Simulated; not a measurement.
Ideal-gas functions of C3H4OS (`C#CS(C)=O`) at 500 K and 1 bar, from a frequency run at PBE0-D4/def2-TZVP.

Molar mass 88.13 g/mol, point group C1 (symmetry number 1), electronic degeneracy 1, moments of inertia 69.681, 151.429, 197.814 u Å². Harmonic wavenumbers (cm⁻¹, unscaled): 148, 181, 234, 317, 430, 478, 628, 673, 688, 732, 947, 971, 1166, 1319, 1435, 1452, 2166, 3063, 3170, 3180, 3471.

Use S(trans) = R[1.5 ln M + 2.5 ln T − 1.1517]; rotational temperatures θ = 24.2544 K / I; S(rot) = R[ln(√π/σ · √(T³/θAθBθC)) + 1.5]; for each mode x = 1.438777 ν̃/T, S = R[x/(eˣ − 1) − ln(1 − e⁻ˣ)] and H = RT x/(eˣ − 1); 1 cm⁻¹ = 0.0119627 kJ/mol; R = 8.31446 J/(mol·K).

Task: By hand: the entropy, in J/(mol·K).

Result: Translation 175.5. Rotation: θ = 0.3481, 0.1602, 0.1226 K, giving 115.5. Vibration, mode by mode: 15.47, 13.83, 11.76, 9.36, 7.05, 6.29, 4.44, 4.01, 3.87, 3.50, 2.15, 2.04, 1.30, 0.91, 0.70, 0.67, 0.12, 0.01, 0.01, 0.01, 0.00, in all 87.5. Electronic 0.0. Sum 378.5 J/(mol·K).

Task: By hand: H − E and G − E in kJ/mol, counted from the electronic energy.

Result: Zero-point energy ½ × 26849 × 0.0119627 = 160.6; thermal vibration 24.4; translation, rotation and pV give 4 RT = 16.6. H − E = 201.6 kJ/mol, and G − E = 201.6 − 500 × 378.5/1000 = 12.3 kJ/mol.

Vibration gives 23 % of the entropy, 15.5 J/(mol·K) of it from the mode under 150 cm⁻¹: soft modes count most, and the harmonic formula is weakest for them. The sum counts one conformer and one mirror image; others add a mixing term.

Wall-clock times of runs on this molecule (9 atoms): PBE0-D4/def2-TZVP relaxation, 36 s; PBE0-D4/def2-TZVP vibrational analysis, 2.1 min. They ran on 2 threads (processor not recorded). The program was a development build.
